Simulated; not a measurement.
`CN(C)CF`, relaxed with RKS PBE0-D4/def2-TZVP from a PBE-D4/def2-SVP geometry. The force threshold is 0.005 eV/Å; the program also tests the step.

The species carries charge 0 and has multiplicity 1.

Start:

```xyz
13

C     0.394   -0.094   -1.348
N    -0.203   -0.323   -0.041
C    -1.184    0.682    0.338
C     0.691   -0.713    0.974
F     1.604    0.302    1.363
H     1.067   -0.936   -1.604
H    -0.399   -0.043   -2.123
H     0.989    0.851   -1.403
H    -1.652    0.400    1.303
H    -1.986    0.737   -0.426
H    -0.748    1.704    0.453
H     0.122   -0.993    1.889
H     1.304   -1.573    0.626
```

(1) How much energy does the relaxation release, and in how many steps? (Best estimate.)

(2) Which bonds change most? (Estimate.)

(3) Give the relaxed structure. (Estimate.)

Answers

(1) Computed: 0.06 eV, in 5 steps, 1 of them rejected.

(2) The program gave: C4–H13 from 1.112 to 1.092 Å; C4–H12 from 1.112 to 1.092 Å; C1–H8 from 1.118 to 1.099 Å; C3–H11 from 1.118 to 1.099 Å.

(3) Computed: 
```xyz
13

C     0.392   -0.091   -1.337
N    -0.211   -0.332   -0.044
C    -1.173    0.678    0.336
C     0.675   -0.719    0.962
F     1.581    0.298    1.342
H     1.064   -0.914   -1.587
H    -0.389   -0.046   -2.100
H     0.964    0.846   -1.376
H    -1.629    0.409    1.291
H    -1.964    0.728   -0.416
H    -0.730    1.679    0.435
H     0.127   -0.981    1.870
H     1.293   -1.554    0.624
```

Wall-clock times of runs on this molecule (13 atoms): PBE0-D4/def2-SVP single point, 0.9 s; PBE0-D4/def2-TZVP relaxation, 17 s; PBE0-D4/def2-TZVP vibrational analysis, 2.2 min. They ran on 4 threads of Arm Neoverse V2. The hosts were shared, and the program was a development build.
